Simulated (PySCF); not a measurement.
Isomers C6H6N2:

A. `C/C(=C/C#N)CC#N`
B. `InChI=1S/C6H6N2/c1-3-7-6-2-4-8-5(1)6/h1-4,7-8H`
C. SMILES CC#Cc1cc[nH]n1
D. `InChI=1S/C6H6N2/c1-7-6-4-2-3-5-8-6/h2-5H,1H2`

Spectrum 1. 13C{1H} NMR (computed): δ 139.8 (C), 130.7 (CH), 116.9 (CH), 95.2 (C), 80.0 (C), 5.7 (CH3).

Spectrum 2. 13C{1H} NMR (computed): δ 132.2 (C), 121.0 (CH), 94.2 (CH).

Spectrum 3. 13C{1H} NMR (computed): δ 166.3 (C), 160.6 (CH2), 155.4 (CH), 143.3 (CH), 126.0 (CH), 125.9 (CH).

Spectrum 4. 13C{1H} NMR (computed): δ 164.6 (C), 120.6 (C), 120.2 (C), 106.2 (CH), 25.4 (CH2), 25.3 (CH3).

How the numbers were obtained: spin–spin couplings from B3LYP/pcJ-1 (spin–dipole term left out of most H,H and C,H couplings), PBE0/pcSseg-1 with gauge-including orbitals, geometry from GFN2-xTB, in PySCF (relativity neglected, no solvent, one conformer, rapidly exchanging positions averaged).

References, each an isolated molecule treated in the same way: TMS for 13C. Shifts are as computed. Against solution values, carbons near 30 ppm lie about +3 ppm off and those near 130 ppm about +5 ppm. Of 1211 compounds with measured shifts, 218 miss one by over three times the rms of a fit or turn the order of signals round; such compounds aren't used in these exercises.

**Question.** Match each spectrum to its structure.

**Answer.** 1–C, 2–B, 3–D, 4–A.

- Spectrum 1 (C): 6 13C signals; δC 95.2 is an alkyne carbon; δC 80.0 is an alkyne carbon.
- Spectrum 2 (B): 3 13C signals; δC 132.2 is a ring-fusion aromatic carbon; δC 121.0 is an aromatic CH next to a ring nitrogen.
- Spectrum 3 (D): 6 13C signals; δC 166.3 is an aromatic carbon bearing nitrogen; δC 155.4 is an aromatic CH next to a ring nitrogen.
- Spectrum 4 (A): 6 13C signals; δC 164.6 is a fully substituted alkene carbon; δC 120.6 is a nitrile carbon.

Wall times with 14 atoms in the input: PBE0/pcSseg-1 NMR shielding (4 runs), 20 to 32 s each; B3LYP/pcJ-1 indirect spin-spin coupling, 48 s. They ran on one thread of Arm Neoverse V1 (where recorded). The times give a sense of scale, and aren't a controlled comparison. Some hosts were shared with other jobs.
